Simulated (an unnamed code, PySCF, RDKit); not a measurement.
Pair of molecules: H2O (SMILES O) (first 3 atoms) with ClF (SMILES FCl); geometry from B3LYP-D3(BJ)/def2-TZVP, rigid monomers moved along the line of their centres of mass till O1···Cl5 is 3.43 Å.
(charge 0, multiplicity 1):
```xyz
5

O     -0.32912     0.46415     0.02711
H     -0.71489    -0.33334    -0.35451
H      0.54676     0.55023    -0.36768
F      0.54616    -0.71374     4.90945
Cl     0.24280    -0.30386     3.31915
```

Interaction energies are E(AB) − E(A) − E(B) at the monomers' geometry in the complex; basis-set methods are counterpoise corrected. Rows marked so take none. RDKit's UFF carries no charges.

Frozen-core correlation. CBS(a, b) extrapolates the correlation energy as X⁻³ and adds the Hartree–Fock energy of set b. Rows in 6-311+G**, 6-31G* carry no dispersion term and start afresh at each structure (6-31G* with six Cartesian d functions).

Run with the unnamed code (Gaussian orbitals); PySCF for 6-311+G** rows, 6-31G* rows, the dispersion terms; RDKit for the force fields. Values without a source in brackets are computed.

```
level                                                                 interaction energy (meV)
--------------------------------------------------------------------  ------------------------
MMFF94                                                                                     0.2
UFF                                                                                      -10.2
HF/6-31G*                                                                               -102.5
r2SCAN/def2-TZVPPD                                                                         [?]
B3LYP/6-311+G** (no counterpoise)                                                       -113.3
B3LYP-D4/def2-TZVPPD                                                                    -114.3
PBE0/def2-TZVPPD                                                                        -101.5
CCSD/aug-cc-pV(T+d)Z                                                                    -101.0
MP2/CBS(aug-cc-pV(T+d)Z, aug-cc-pV(Q+d)Z) + ΔCCSD(T)/aug-cc-pV(T+d)Z                       [?]
```

Complete the blanks.


- r2SCAN/def2-TZVPPD, interaction energy (meV): -116.8
- MP2/CBS(aug-cc-pV(T+d)Z, aug-cc-pV(Q+d)Z) + ΔCCSD(T)/aug-cc-pV(T+d)Z, interaction energy (meV): -106.2

The unnamed code is a first-principles code.
